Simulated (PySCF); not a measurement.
Gas-phase reaction: 2 CH3COOH + H2 → 2 HCOOH + 2 CH3

Method: PySCF energies plus ideal-gas RRHO corrections (1 bar). 'Table' is the NASA 1993 thermochemical table (part measured, part estimated). † marks an energy on the PBE0/def2-TZVP geometry and frequencies; other levels use their own. 6-31G* has spherical d functions here. Open shells (unrestricted): CH3 (multiplicity 2); the rest are closed-shell singlets. B3LYP is the form with VWN-RPA correlation. The harmonic model lacks anharmonicity and excited electronic states, which grow with temperature; levels with a mode under 35 cm⁻¹ are left out. Internal rotation in CH3COOH, HCOOH is treated as a harmonic vibration of one conformer, which makes the entropy rough.

ΔH° and ΔS° at 298 K: table 401 kJ, 188 J/K; B3LYP/def2-TZVP† 365 kJ, 179 J/K; BLYP/def2-TZVP† 357 kJ, 179 J/K; HF/6-31G* 263 kJ, 193 J/K.

Q: With the heat capacities included, give log10 K at 600, 1000, 1200, 1400, 1800 K for each.

A: 
| T (K) | table | B3LYP/def2-TZVP† | BLYP/def2-TZVP† | HF/6-31G* |
|---|---|---|---|---|
| 600 | -25.0 | -22.5 | -21.7 | -12.7 |
| 1000 | -11.1 | -9.9 | -9.5 | -3.7 |
| 1200 | -7.6 | -6.8 | -6.5 | -1.5 |
| 1400 | -5.2 | -4.7 | -4.4 | 0.0 |
| 1800 | -1.9 | -1.8 | -1.6 | 2.1 |
Ten kJ in ΔG° is worth 0.87 decades in K at 600 K and 0.29 at 1800 K. Holding ΔH° and ΔS° at their 298 K values would give -1.8 (table), -1.2 (B3LYP/def2-TZVP†), -1.0 (BLYP/def2-TZVP†) at 1800 K.
